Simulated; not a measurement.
in.yaml

```yaml
crystal:
  periodic: [false, false, false]
  atoms:
    - {symbol: Mo, position_ang: [0.000000, 0.000000, 0.000000]}
    - {symbol: H, position_ang: [0.000000, 0.000000, 4.502000]}
basis:
  gaussian: {orbitals: def2-SVP}
total_charge: 1
magnetization: {spin_polarized: false, initial_magnetization: 2}
correlation: {method: fic_mrcisd_q, electrons: outside_noble_gas, active_space: {window: {electrons: 6, orbitals: 7}, shells: [{species: H, l: s, shell: 1}, {species: Mo, l: s, shell: 5}, {species: Mo, l: d, shell: 4}]}}
```

```sh
$ dft run in.yaml --threads 1 --pin off --events-out ev --progress --plain --max-ram 2393MiB
```

Roughly how long does this take on 1 thread of Arm Neoverse V1, shared host, and how much host memory?

8.5 s wall and 0.14 GiB.

```
578 factors; integrals over basis functions are off by at most 1.3e-7 eV
mean field evaluation 1: about -1825.5197 eV, gradient 3.9e1 eV
mean field evaluation 2: about -1825.5223 eV, gradient 3.9e1 eV
mean field evaluation 4: about -1839.2671 eV, gradient 6.8e0 eV
mean field evaluation 8: about -1840.4220 eV, gradient 1.7e0 eV
mean field evaluation 16: about -1840.6089 eV, gradient 5.4e-2 eV
mean field evaluation 32: about -1840.8281 eV, gradient 2.8e-2 eV
mean field evaluation 64: about -1840.8257 eV, gradient 1.8e-1 eV
mean field evaluation 96: about -1840.7848 eV, gradient 1.3e0 eV
mean field evaluation 128: about -1840.6054 eV, gradient 1.1e-4 eV
mean field evaluation 160: about -1840.6054 eV, gradient 2.0e-2 eV
...
mean field evaluation 640: about -1840.8288 eV, gradient 5.3e-2 eV
mean field evaluation 672: about -1840.7985 eV, gradient 1.6e-2 eV
mean field evaluation 704: about -1840.8277 eV, gradient 3.5e-3 eV
mean field -1840.82864340 eV, -67.6492048864 hartree, gradient 1.9e-6 eV, S^2 2.000000; 36 other end points of the search recorded, 0 dependent functions left out
reference -1840.82864340 eV, -67.6492048864 hartree; 8, 6 occupied and 28, 30 virtual orbitals, 578 factors
state -1842.73861921 eV, -67.7193952027 hartree
contracted CI cycle   1: correlation 0.00000000 eV, 0.0000000000 hartree, residual 9.77e0 eV
contracted CI cycle   2: correlation -1.27113935 eV, -0.0467135094 hartree, residual 8.29e-1 eV
contracted CI cycle   3: correlation -1.28974125 eV, -0.0473971165 hartree, residual 1.62e-1 eV
contracted CI cycle   4: correlation -1.29047771 eV, -0.0474241812 hartree, residual 5.13e-2 eV
contracted CI cycle   5: correlation -1.29054940 eV, -0.0474268158 hartree, residual 1.65e-2 eV
contracted CI cycle   6: correlation -1.29055520 eV, -0.0474270288 hartree, residual 4.02e-3 eV
contracted CI cycle   7: correlation -1.29055565 eV, -0.0474270455 hartree, residual 1.19e-3 eV
state -1842.73861921 eV, -67.7193952027 hartree; corrected -1844.05970226 eV, -67.7679441096 hartree
Total energy: -1844.05970226 eV, -67.7679441096 hartree
Checks for a lower state left out: starts, orbital_swaps
```

For the same geometry and basis full CI lies 34.7 meV higher.
